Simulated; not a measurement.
A run for the program: R-PBE/def2-TZVPPD on CHN (SMILES C#N) with ghost functions, monomers drawn apart or pushed together. Files ending in .json are basis or fitting sets from the Basis Set Exchange.

Input:
```yaml
crystal:
  periodic: [false, false, false]
  atoms:
    - {symbol: C, position_ang: [0.19427762, -0.21038424, 3.65800042]}
    - {symbol: N, position_ang: [0.08030536, -0.10915019, 2.52737055]}
    - {symbol: H, position_ang: [0.30072682, -0.30492257, 4.71402905]}
basis:
  gaussian:
    orbitals: def2-TZVPPD.json
    ghost_atoms:
      - {symbol: B, position_ang: [-0.09690052, 0.04823511, 0.76958152]}
      - {symbol: H, position_ang: [0.66586511, 0.92707271, 0.45072728]}
      - {symbol: H, position_ang: [0.20388965, -1.03112788, 0.32200633]}
      - {symbol: H, position_ang: [-1.25567332, 0.33332979, 0.59124895]}
hamiltonian:
  xc: {name: PBE}
scf: {lower_state_search: off}
```

Program output:

```
WARN dft: RAYON_NUM_THREADS=1 ignored (pool sized by the plan → 1); use --threads N
Functional definition: PBE
these checks for a lower state are left out or cut short: stability, starts, cluster_reference, orbital_swaps, neighbouring_geometries, increment
integrals: 0.05 GiB planned
709 factors; their error is unknown
mean field: 0.57 GiB planned
mean field evaluation 1: about -2535.3958 eV, gradient 4.8e1 eV
mean field evaluation 2: about -2519.8974 eV, gradient 9.0e1 eV
mean field evaluation 4: about -2540.0787 eV, gradient 3.9e0 eV
mean field evaluation 8: about -2540.1114 eV, gradient 4.5e-2 eV
mean field -2540.11140350 eV, -93.3473723293 hartree, gradient 7.4e-6 eV, S^2 0.000000; 0 other end points of the search recorded, 0 dependent functions left out
reference -2540.11143989 eV, -93.3473736665 hartree; 7, 7 occupied and 172, 172 virtual orbitals, 709 factors
Total energy: -2540.11143989 eV, -93.3473736665 hartree
Checks for a lower state left out: stability, starts, cluster_reference, orbital_swaps, neighbouring_geometries, increment
```

The run converged.

Cost: very roughly 1.7 core-seconds.
